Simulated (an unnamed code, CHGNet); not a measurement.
For HgI₂ (P4₂/nmc, No. 137), the machine-learned potential CHGNet-r²SCAN (trained on r²SCAN data) gives:

```
Quantity               Result
-------------------  --------
lattice parameter a   4.330 Å
c axis length        13.772 Å
```

Question: What does r²SCAN (unnamed code, plane waves, PAW) give for the same quantities?

Answer: 
- lattice constant a: 4.450 Å (grows by 2.8 %)
- lattice parameter c: 12.996 Å (drops by 5.6 %)

Changes are worked out from the printed values.

Unless a cell is named, each level is at its own relaxed cell (CHGNet-r²SCAN 43.04, r²SCAN 42.90 Å³/atom).

Levels without +SOC leave out spin–orbit coupling, which shifts energies and cells of such heavy elements.

Caveats: the cell has another shape than the first-principles one, perhaps another minimum in the same group (CHGNet-r²SCAN); the relaxation could not lower the start's symmetry, so the cell can be a saddle point above a distorted one (CHGNet-r²SCAN). The unnamed code's density-functional and Hartree–Fock values are scalar-relativistic unless marked +SOC, with PAW data made under PBE.
